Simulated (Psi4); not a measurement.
**BSiH5 (boranylsilane): PBE0/def2-TZVP**

What is the vertical singlet–triplet gap of BSiH5 (boranylsilane) at PBE0/def2-TZVP? 

Program for the calculation: Psi4 1.11.

1 further run of the same task is left out (set aside as unsound or not needed).

## 1. The molecule

BSiH5: 7 atoms, total charge 0, spin state singlet. As SMILES, `B[SiH3]`. The shape is that of a PBE0-D4/def2-TZVP optimisation.

Bond lengths: B1–Si2 2.010 Å, B1–H3 1.196 Å, B1–H4 1.195 Å, Si2–H5 1.492 Å, Si2–H6 1.492 Å, Si2–H7 1.487 Å. Angles: B1–Si2–H5 108.8°, B1–Si2–H6 108.8°, B1–Si2–H7 115.1°, Si2–B1–H3 118.9°, Si2–B1–H4 123.6°, H5–Si2–H6 107.3°, H5–Si2–H7 108.3°, H6–Si2–H7 108.3°, H3–B1–H4 117.5°.

## 2. The energy at PBE0/def2-TZVP

The input, job.in:

```
memory 2.2 GB

molecule m {
  B
  Si 1 2.009933
  H 1 1.19642 2 118.94554
  H 1 1.194994 3 117.45115 2 -179.99763
  H 2 1.492369 1 108.78924 4 121.71038
  H 2 1.492263 5 107.3331 1 -117.54871
  H 2 1.487359 6 108.28026 5 116.68502
  symmetry c1
  no_reorient
  no_com
}

set basis def2-TZVP
set reference rks
set puream true
set e_convergence 1e-09
set d_convergence 1e-08
set scf_type pk
set dft_radial_points 99
set dft_spherical_points 590

E, wfn = energy("pbe0", return_wfn=True)
oeprop(wfn, "LOWDIN_CHARGES", "QUADRUPOLE", "DIPOLE", title="PBE0")
```

Run with:

```bash
$ psi4 job.in job.out -n 1
```

job.out, cut to the lines that bear on the results:

```text
[...]
  Running in c1 symmetry.
[...]
  Nuclear repulsion =   47.564449245815545
[...]
  Multiplicity = 1
[...]
  Nalpha       = 12
  Nbeta        = 12
[...]
    Number of basis functions: 98
[...]
   @RKS iter   1:  -317.06047200114574   -5.46386e-01   3.95690e-03 ADIIS/DIIS
[...]
   @RKS iter  10:  -317.14067597553719   -1.30740e-12   1.26602e-09 DIIS
[...]
    Orbital Energies [Eh]
    ---------------------
    Doubly Occupied:
       1A    -66.228513     2A     -6.807016     3A     -5.313025
       4A     -3.646730     5A     -3.646499     6A     -3.645596
       7A     -0.574602     8A     -0.495896     9A     -0.382796
      10A     -0.359682    11A     -0.343527    12A     -0.311261
[...]
  @RKS Final Energy:  -317.14067597553719
   => Energetics <=
    Nuclear Repulsion Energy =             47.5644492458155455
    One-Electron Energy =                -531.6104985136337291
    Two-Electron Energy =                 187.0358150325074575
    DFT Exchange-Correlation Energy =     -20.1304417402264697
    Empirical Dispersion Energy =           0.0000000000000000
    VV10 Nonlocal Energy =                  0.0000000000000000
    Total Energy =                       -317.1406759755371922
[...]
 Multipole Moments:
 ------------------------------------------------------------------------------------
     Multipole            Electronic (a.u.)      Nuclear  (a.u.)        Total (a.u.)
 ------------------------------------------------------------------------------------
 L = 1.  Multiply by 2.5417464519 to convert [e a0] to [Debye]
 Dipole X            :         -0.0001042            0.0000434           -0.0000608
 Dipole Y            :         -0.1771168            0.1610882           -0.0160286
 Dipole Z            :         -0.8257750            0.6811895           -0.1445855
 Magnitude           :                                                    0.1454712
 L = 2.  Multiply by 1.3450342976 to convert [e a0^2] to [Debye ang]
 Quadrupole XX       :        -26.6342614           10.3221313          -16.3121301
 Quadrupole XY       :         -0.0000515            0.0000272           -0.0000243
[...]
```

Run time: 16 s. Hardware: 1 thread of AMD EPYC 7R43 (Zen 3), shared host; peak memory 0.9 GiB.

## 3. The triplet

The input, bh5si.py:

```python
import psi4

psi4.set_memory(2200000000)
psi4.set_num_threads(1)
psi4.set_output_file('output.dat', False)

molecule = psi4.geometry("""
0 3
B     -0.08163617    -2.24688436     0.38607105
Si     0.16837460     1.48400193    -0.28062433
H     -2.12783162    -3.19477099     0.54820955
H      1.71284776    -3.59520395     0.63381414
H     -1.16407129     2.06622654    -2.69701713
H     -1.17843321     2.86614761     1.77558667
H      2.78640117     2.49217081    -0.45258941
units bohr
symmetry c1
no_reorient
no_com
""")

options = {'basis': 'def2-TZVP', 'reference': 'uks', 'puream': True, 'e_convergence': 1e-09, 'd_convergence': 1e-08, 'scf_type': 'pk', 'dft_radial_points': 99, 'dft_spherical_points': 590, 'maxiter': 100}
psi4.set_options(options)

E, wfn = psi4.energy('PBE0', return_wfn=True)
print(f'PBE0 energy: {E:.10f} Eh')
```

Run with:

```bash
$ python bh5si.py
```

output.dat, cut to the lines that bear on the results:

```text
[...]
  Running in c1 symmetry.
[...]
  Nuclear repulsion =   47.564448940982651
[...]
  Multiplicity = 3
[...]
  Nalpha       = 13
  Nbeta        = 11
[...]
    Number of basis functions: 98
[...]
   @UKS iter   1:  -316.85651878466444   -3.42433e-01   4.78169e-03 ADIIS/DIIS
[...]
   @UKS iter  14:  -317.01956846839346   -1.31877e-11   8.82126e-09 DIIS
[...]
   @S^2 Observed:                2.005922606E+00
[...]
    Orbital Energies [Eh]
    ---------------------
    Alpha Occupied:
       1A    -66.295433     2A     -6.786892     3A     -5.374817
       4A     -3.713604     5A     -3.706450     6A     -3.706063
       7A     -0.621541     8A     -0.514076     9A     -0.401133
      10A     -0.392773    11A     -0.363339    12A     -0.356311
      13A     -0.192072
    Alpha Virtual:
      14A      0.018041    15A      0.027227    16A      0.036253
      17A      0.040304    18A      0.092955    19A      0.107470
      20A      0.124204    21A      0.134773    22A      0.148263
      23A      0.170158    24A      0.180638    25A      0.182466
[...]
  @UKS Final Energy:  -317.01956846839346
   => Energetics <=
    Nuclear Repulsion Energy =             47.5644489409826505
    One-Electron Energy =                -530.7649421009314210
    Two-Electron Energy =                 186.2882337935338626
    DFT Exchange-Correlation Energy =     -20.1073091019785863
    Empirical Dispersion Energy =           0.0000000000000000
    VV10 Nonlocal Energy =                  0.0000000000000000
    Total Energy =                       -317.0195684683934587
[...]
 Multipole Moments:
 ------------------------------------------------------------------------------------
     Multipole            Electronic (a.u.)      Nuclear  (a.u.)        Total (a.u.)
 ------------------------------------------------------------------------------------
 L = 1.  Multiply by 2.5417464519 to convert [e a0] to [Debye]
 Dipole X            :         -1.9217620            1.9779764            0.0562144
 Dipole Y            :         -9.5150506           10.1761752            0.6611246
 Dipole Z            :          2.0723373           -2.1903815           -0.1180442
 Magnitude           :                                                    0.6739290
[...]
```

Standard output:

```text
PBE0 energy: -317.0195684684 Eh
```

Run time: 32 s. Hardware: 1 thread of AMD EPYC 7R43 (Zen 3), shared host; peak memory 0.9 GiB.

## 4. Outcome

At PBE0/def2-TZVP:

| quantity | value |
| --- | --- |
| singlet: total energy | -317.14068 Eh |
| singlet: dipole moment | 0.37 D |
| singlet: HOMO energy | -8.47 eV |
| singlet: LUMO energy | -2.48 eV |
| singlet: HOMO–LUMO gap | 5.99 eV |
| triplet: total energy | -317.01957 Eh |
| triplet: dipole moment | 1.71 D |
| triplet: HOMO energy (highest over α and β) | -5.23 eV |
| triplet: ⟨S²⟩ | 2.006 |
| vertical energy of the triplet above the singlet | 3.296 eV |

At this shape the triplet lies 3.30 eV (76 kcal/mol) above the singlet.
